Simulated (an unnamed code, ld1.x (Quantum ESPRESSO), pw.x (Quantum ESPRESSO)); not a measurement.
At: does the TM potential hold in the solid?

ld1.x (Quantum ESPRESSO) 7.5 input, shortened:

```
&input
   title='At', zed=85., rel=1, dft='PBE', iswitch=3,
   config='[Xe] 4f14 5d10 6s2 6p5'
 /
 &inputp
   pseudotype=2, tm=.true., lloc=0,
   nlcc=.true., new_core_ps=.true., rcore=1.40
 /
2
6P  2  1   5.00   0.00  3.16  3.16  0.0
6S  1  0   2.00   0.00  2.22  2.22  0.0
 &test
   configts(1)='6s2 6p5'
 /
```

Crystal test: bcc At in pw.x 7.5, no spin, 11³ k-points, Fermi–Dirac smearing 0.01 Ry, cutoffs 50/200 Ry. The reference is all-electron LAPW (unnamed code) with the same functional, mesh and smearing; V0 and B0 come from Birch–Murnaghan fits to the pressures at five volumes. Errors are pseudo minus all-electron; Δ is the rms difference of the E(V) curves that follow from these fits, minima aligned, over ±6 % about the mean V0. Mesh and smearing are coarse, so the numbers serve the comparison and aren't converged zero-temperature values; the lattice is a test structure that the element need not adopt.

All-electron: a0 = 4.326 Å (V0 = 40.47 Å³/atom), B0 = 21.7 GPa.

How far does the potential miss the all-electron equation of state?

mean pressure error (GPa): -6.15. The pressure does not cross zero within the volumes sampled, so no fit is given. This is a poor potential for the solid. The pseudo pressure rises with volume over the whole range, a mechanical instability.

| V (Å³/atom) | P all-electron (GPa) | P pseudo (GPa) |
| --- | --- | --- |
| 38.580 | 1.19 | -6.34 |
| 39.596 | 0.51 | -6.25 |
| 40.611 | -0.07 | -6.15 |
| 41.626 | -0.56 | -6.03 |
| 42.642 | -0.97 | -5.90 |

At the middle volume, how do free energy and pressure move when the wave cutoff is lowered (ecutrho kept at four times it)?

| cutoff (Ry) | shift of F (meV/atom) | shift of P (GPa) |
| --- | --- | --- |
| 22 | +158.8 | -1.63 |
| 30 | +19.4 | -0.31 |
| 40 | +10.4 | +0.02 |

The run at the middle volume (56 k-points, 6 iterations) took about 7.6 s on one core of a shared host (Intel(R) Xeon(R) 6975P-C, 192 threads, 756 GiB, load 153).
